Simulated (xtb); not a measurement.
xtb input (GFN1-xTB):

```bash
xtb mol.xyz --gfn 1 --sp --chrg 1 --uhf 0
```
mol.xyz:
```
3

C      0.76197714     0.16421155     0.12929809
C     -0.50086338    -0.15732525    -0.14166660
H     -1.56668253    -0.04131782     0.07421100
```

End of the output:

```
         :::::::::::::::::::::::::::::::::::::::::::::::::::::
         ::                     SUMMARY                     ::
         :::::::::::::::::::::::::::::::::::::::::::::::::::::
         :: total energy              -3.912926579581 Eh    ::
         :: gradient norm              0.230942446890 Eh/a0 ::
         :: HOMO-LUMO gap              0.513185647743 eV    ::
         ::.................................................::
         :: SCC energy                -3.975556436046 Eh    ::
         :: -> electrostatic           0.181526115421 Eh    ::
         :: repulsion energy           0.063003803813 Eh    ::
         :: dispersion energy         -0.000373947348 Eh    ::
         :: halogen bond corr.         0.000000000000 Eh    ::
         :: add. restraining           0.000000000000 Eh    ::
         :: total charge               1.000000000000 e     ::
         :::::::::::::::::::::::::::::::::::::::::::::::::::::

           -------------------------------------------------
          |                Property Printout                |
           -------------------------------------------------

    * Orbital Energies and Occupations

         #    Occupation            Energy/Eh            Energy/eV
      -------------------------------------------------------------
         1        2.0000           -0.9923204             -27.0024
         2        2.0000           -0.9141499             -24.8753
         3        2.0000           -0.8289136             -22.5559
         4        1.9999           -0.8212107             -22.3463 (HOMO)
         5        0.0001           -0.8023515             -21.8331 (LUMO)
         6                         -0.6360646             -17.3082
         7                         -0.6180293             -16.8174
         8                         -0.4063046             -11.0561
         9                         -0.1503375              -4.0909
        10                          0.2955211               8.0415
      -------------------------------------------------------------
                  HL-Gap            0.0188592 Eh            0.5132 eV
             Fermi-level           -0.8117810 Eh          -22.0897 eV

  Mulliken/CM5 charges         n(s)   n(p)   n(d)
     1C     0.45944  0.45727   1.266  2.274  0.000
     2C     0.25649  0.20914   1.236  2.508  0.000
     3H     0.28407  0.33359   0.716  0.000  0.000

Wiberg/Mayer (AO) data.
largest (>0.10) Wiberg bond orders for each atom

 ---------------------------------------------------------------------------
     #   Z sym  total        # sym  WBO       # sym  WBO       # sym  WBO
 ---------------------------------------------------------------------------
     1   6 C    3.027 --     2 C    2.928
     2   6 C    3.745 --     1 C    2.928     3 H    0.817
Note: The following floating-point exceptions are signalling: IEEE_DENORMAL
normal termination of xtb
     3   1 H    0.916 --     2 C    0.817
 ---------------------------------------------------------------------------

Topologies differ in total number of bonds
Writing topology from bond orders to xtbtopo.mol

 dipole moment from electron density (au)
     X       Y       Z
  -0.0938  -0.1771  -0.1959  total (Debye):    0.712

           -------------------------------------------------
          | TOTAL ENERGY               -3.912926579581 Eh   |
          | GRADIENT NORM               0.230942446890 Eh/α |
          | HOMO-LUMO GAP               0.513185647743 eV   |
           -------------------------------------------------

------------------------------------------------------------------------
------------------------------------------------------------------------
 total:
 SCF:
```
